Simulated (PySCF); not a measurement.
Calibrating a computed vertical ionisation energy

Energies: ωB97X-D3(BJ)/ma-def2-TZVP (PySCF, density fitting, integration grid level 2) on PBE0-D3(BJ)/def2-SVP structures. ωB97X-D3(BJ) is ωB97X-V with D3(BJ) in place of VV10.

| molecule | computed / eV | measured / eV |
| --- | --- | --- |
| `CN1CC1` (C3H7N) | 9.13 | 9.23 |
| 1-pyrroline, `C1=NCCC1` (C4H7N) | 9.75 | 9.71 |
| isoxazole, `c1cnoc1` (C3H3NO) | 10.21 | 10.20 |
| cyanoketene, `N#CC=C=O` (C3HNO) | 10.30 | ? |
| propiolamide, `C#CC(N)=O` (C3H3NO) | 10.33 | 10.50 |
| methylenimine, `C=N` (CH3N) | 10.75 | 10.70 |
| `CC#N` (C2H3N) | 12.31 | 12.33 |

Q: Fit a straight line to the complete rows and predict the measured value of cyanoketene, `N#CC=C=O` (C3HNO).

A: measured = 0.197 + 0.9841·computed (6 points, rms 0.08 eV, correlation 0.997). At 10.30 this gives 10.33 eV; the measured value is 10.07 eV, so the fit is off by 0.26.

Measured values: NIST Chemistry WebBook, evaluated or the median of agreeing entries.

(cyanoketene) Hardware: 1 thread of Arm Neoverse V1, shared with other jobs. Command: `OMP_NUM_THREADS=1 python redox_run.py task.json out`. Structures, frequencies and single points: 3 min.
